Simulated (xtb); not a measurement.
Someone meant to run xtb with GFN2-xTB on CH₂F₂, charge -1, doublet, at the geometry of the source list (a state made from the parent by changing its charge; the spin is typed, not shown lowest).

Input for xtb:
```
$ xtb mol.xyz --gfn 2 --chrg -1 --uhf 1 --json

# file mol.xyz
6

F    -1.06630000   -0.74440000   -0.06750000
C    -0.00230000    0.07460000    0.00820000
C    -0.00230000    0.07460000    0.00820000
F     1.10940000   -0.67610000   -0.08880000
H    -0.00830000    0.57280000    0.98710000
H    -0.03250000    0.77310000   -0.83900000
```

What the program printed (banner, timings and long lists left out):

```
   ID    Z sym.   atoms
    1    9 F      1, 4
    2    6 C      2, 3
    3    1 H      5, 6

           -------------------------------------------------
          |                Calculation Setup                |
           -------------------------------------------------

########################################################################
[ERROR] Program stopped due to fatal error
-3- Some atoms in the start geometry are *very* close
-2- XTB REFUSES TO CONTINUE WITH THIS CALCULATION!
-1- Found *very* short distance of  0.000E+00 for C2-C3
########################################################################
```

### Question
Diagnose this run.

### Answer
The line of atom 2 was pasted twice. The program stops before any SCF cycle: `-1- Found *very* short distance of  0.000E+00 for C2-C3`. Mend: delete the second copy.
```diff
 # file mol.xyz
-6
+5
-C    -0.00230000    0.07460000    0.00820000
```
The mended run converges to -12.39082 Eh.
